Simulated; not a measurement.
Results of rVV10 (plane waves, PAW) for 1T (CdI2-type) TaS2.

Rigid layers of the crystal as relaxed at this level are moved apart or together:

| run | k mesh | layer repeat (Å) | energy against free layers (meV/Å²) | gap on the mesh (eV) |
|---|---|---|---|---|
| 1 | 12×12×6 | 5.6 | -24.19 | 0.000 |
| 2 | 12×12×6 | 5.75 | -27.88 | 0.000 |
| 3 | 12×12×6 | 5.9 | -29.24 | 0.000 |
| 4 | 12×12×6 | 6.1 | -28.74 | 0.000 |
| 5 | 12×12×6 | 6.4 | -25.46 | 0.000 |
| 6 | 12×12×6 | 6.9 | -18.44 | 0.000 |
| 7 | 12×12×4 | 7.9 | -8.76 | 0.000 |
| 8 | 12×12×4 | 9.9 | -2.51 | 0.000 |

The lowest energy of these points lies at a layer repeat of 5.90 Å.

The cell is the undistorted one with a single formula unit, so it can't show the charge-density wave that 1T-TaS2 forms on cooling; the zero gaps hold for the undistorted structure only. Spin–orbit coupling is not included.
